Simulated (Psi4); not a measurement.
# BHO2 (SMILES O=BO) at B3LYP/def2-TZVPP

What is the vertical ionisation energy of BHO2 at B3LYP/def2-TZVPP? 

Program for the calculation: Psi4 1.11.

1 further run of the same task is left out (set aside as unsound or not needed).

## (1) Starting point

BHO2 has 4 atoms, charge 0, and is taken as a singlet. SMILES: `O=BO`. The shape is that of a PBE0-D4/def2-TZVP optimisation.

Bond lengths: O1–B2 1.210 Å, B2–O3 1.322 Å, O3–H4 0.960 Å. Angles: O1–B2–O3 177.5°, B2–O3–H4 117.0°.

## (2) Energy and forces at B3LYP/def2-TZVPP

File bho2.in:

```
memory 1600 mb

molecule geom {
  0 1
  O     -1.555100     0.523500     0.428500
  B     -0.423900     0.132000     0.248600
  O      0.816700    -0.302000     0.108600
  H      1.162300    -0.353500    -0.785700
  units angstrom
  symmetry c1
  no_reorient
  no_com
}

set {
  basis def2-TZVPP
  reference rks
  puream true
  e_convergence 1e-09
  d_convergence 1e-08
  scf_type pk
  dft_radial_points 99
  dft_spherical_points 590
}

e, wfn = gradient("b3lyp", return_wfn=True)
oeprop(wfn, "QUADRUPOLE", "WIBERG_LOWDIN_INDICES", "LOWDIN_CHARGES")
```

Started as:

```bash
$ psi4 bho2.in bho2.out -n 1
```

bho2.out (excerpt; [...] marks lines left out):

```text
[...]
  Running in c1 symmetry.
[...]
  Nuclear repulsion =   54.005576575383920
[...]
  Multiplicity = 1
[...]
  Nalpha       = 11
  Nbeta        = 11
[...]
    Number of basis functions: 107
[...]
   @RKS iter   1:  -175.72380121647501   -3.82998e-01   9.37228e-03 ADIIS/DIIS
[...]
   @RKS iter  11:  -176.06929842404793   -2.98428e-12   1.61238e-09 DIIS
[...]
    Orbital Energies [Eh]
    ---------------------
    Doubly Occupied:
       1A    -19.206140     2A    -19.114173     3A     -6.808056
       4A     -1.095583     5A     -0.979118     6A     -0.627678
       7A     -0.468342     8A     -0.437883     9A     -0.412907
      10A     -0.346048    11A     -0.335233
[...]
  @RKS Final Energy:  -176.06929842404793
   => Energetics <=
    Nuclear Repulsion Energy =             54.0055765753839196
    One-Electron Energy =                -347.8891300151042287
    Two-Electron Energy =                 135.3451229985419673
    DFT Exchange-Correlation Energy =     -17.5308679828696015
    Empirical Dispersion Energy =           0.0000000000000000
    VV10 Nonlocal Energy =                  0.0000000000000000
    Total Energy =                       -176.0692984240479291
[...]
  -Total Gradient:
     Atom            X                  Y                   Z
    ------   -----------------  -----------------  -----------------
       1        0.002188888544    -0.000748457568    -0.000454425831
       2        0.000966973370    -0.000311030768    -0.000455704483
       3       -0.002119497256     0.000715268359     0.000566877966
       4       -0.001036263974     0.000344155085     0.000343605082
[...]
 Multipole Moments:
 ------------------------------------------------------------------------------------
     Multipole            Electronic (a.u.)      Nuclear  (a.u.)        Total (a.u.)
 ------------------------------------------------------------------------------------
 L = 1.  Multiply by 2.5417464519 to convert [e a0] to [Debye]
 Dipole X            :         14.2071033          -12.9718360            1.2352672
 Dipole Y            :         -4.3073576            3.9277958           -0.3795619
 Dipole Z            :         -9.7713878            8.9839470           -0.7874408
 Magnitude           :                                                    1.5132797
 L = 2.  Multiply by 1.3450342976 to convert [e a0^2] to [Debye ang]
 Quadrupole XX       :       -111.8214448           96.1761913          -15.6452534
 Quadrupole XY       :         34.1319936          -32.7700659            1.3619277
[...]
```

Run time: 15 s. Hardware: 1 thread of Intel Xeon 6975P-C (Granite Rapids), shared host; peak memory 0.58 GiB.

## (3) The doublet cation: the energy at UB3LYP/def2-TZVPP

File job.inp:

```
memory 1600 mb

molecule m {
  1 2
  O     -1.555100     0.523500     0.428500
  B     -0.423900     0.132000     0.248600
  O      0.816700    -0.302000     0.108600
  H      1.162300    -0.353500    -0.785700
  symmetry c1
}

set reference uks
set puream true
set e_convergence 1e-09
set d_convergence 1e-08
set scf_type pk
set dft_radial_points 99
set dft_spherical_points 590
set maxiter 100

E, wfn = energy('b3lyp/def2-TZVPP', return_wfn=True)
oeprop(wfn, 'DIPOLE', 'MAYER_INDICES', 'WIBERG_LOWDIN_INDICES')
print_variables()
```

Started as:

```bash
$ psi4 -n 1 job.inp job.out
```

job.out (excerpt; [...] marks lines left out):

```text
[...]
  Running in c1 symmetry.
[...]
  Nuclear repulsion =   54.005576575383920
[...]
  Multiplicity = 2
[...]
  Nalpha       = 11
  Nbeta        = 10
[...]
    Number of basis functions: 107
[...]
   @UKS iter   1:  -175.48137125089912   -1.40568e-01   5.72929e-03 DIIS/ADIIS
[...]
   @UKS iter  13:  -175.61778794521013   -2.22542e-11   8.23941e-09 DIIS
[...]
   @S^2 Observed:                7.618361070E-01
[...]
    Orbital Energies [Eh]
    ---------------------
    Alpha Occupied:
       1A    -19.541008     2A    -19.535687     3A     -7.170824
       4A     -1.408619     5A     -1.399355     6A     -0.928519
       7A     -0.797369     8A     -0.796267     9A     -0.773255
      10A     -0.727450    11A     -0.716254
    Alpha Virtual:
      12A     -0.274224    13A     -0.261997    14A     -0.253667
      15A     -0.168973    16A     -0.081695    17A     -0.081109
      18A     -0.041563    19A     -0.034114    20A      0.085129
      21A      0.102687    22A      0.123611    23A      0.156155
      24A      0.185182    25A      0.191903    26A      0.277921
[...]
  @UKS Final Energy:  -175.61778794521013
   => Energetics <=
    Nuclear Repulsion Energy =             54.0055765753839196
    One-Electron Energy =                -340.2326581248647699
    Two-Electron Energy =                 127.8465625968163266
    DFT Exchange-Correlation Energy =     -17.2372689925455980
    Empirical Dispersion Energy =           0.0000000000000000
    VV10 Nonlocal Energy =                  0.0000000000000000
    Total Energy =                       -175.6177879452100967
[...]
 Multipole Moments:
 ------------------------------------------------------------------------------------
     Multipole            Electronic (a.u.)      Nuclear  (a.u.)        Total (a.u.)
 ------------------------------------------------------------------------------------
 L = 1.  Multiply by 2.5417464519 to convert [e a0] to [Debye]
 Dipole X            :         -0.7733192            1.4880401            0.7147209
 Dipole Y            :          0.2610494           -0.4555203           -0.1944709
 Dipole Z            :          0.2039751           -0.9694934           -0.7655183
 Magnitude           :                                                    1.0652057
[...]
```

Run time: 16 s. Hardware: 1 thread of Intel Xeon 6975P-C (Granite Rapids), shared host; peak memory 0.58 GiB.

## (4) Results

At B3LYP/def2-TZVPP:

| quantity | value |
| --- | --- |
| singlet BHO2: total energy | -176.06930 Eh |
| singlet BHO2: dipole moment | 3.85 D |
| singlet BHO2: HOMO energy | -9.12 eV |
| singlet BHO2: LUMO energy | -0.88 eV |
| singlet BHO2: HOMO–LUMO gap | 8.24 eV |
| singlet BHO2: largest force on an atom | 0.121 eV/Å |
| doublet cation: total energy | -175.61779 Eh |
| doublet cation: HOMO energy (highest over α and β) | -18.97 eV |
| doublet cation: LUMO energy (lowest over α and β) | -15.48 eV |
| doublet cation: ⟨S²⟩ | 0.762 |
| vertical ionisation energy (to the doublet cation) | 12.286 eV |

The vertical ionisation energy comes to 12.29 eV (1185 kJ/mol). −ε(HOMO) before ionisation, 9.12 eV, is 3.16 eV below this ionisation energy.
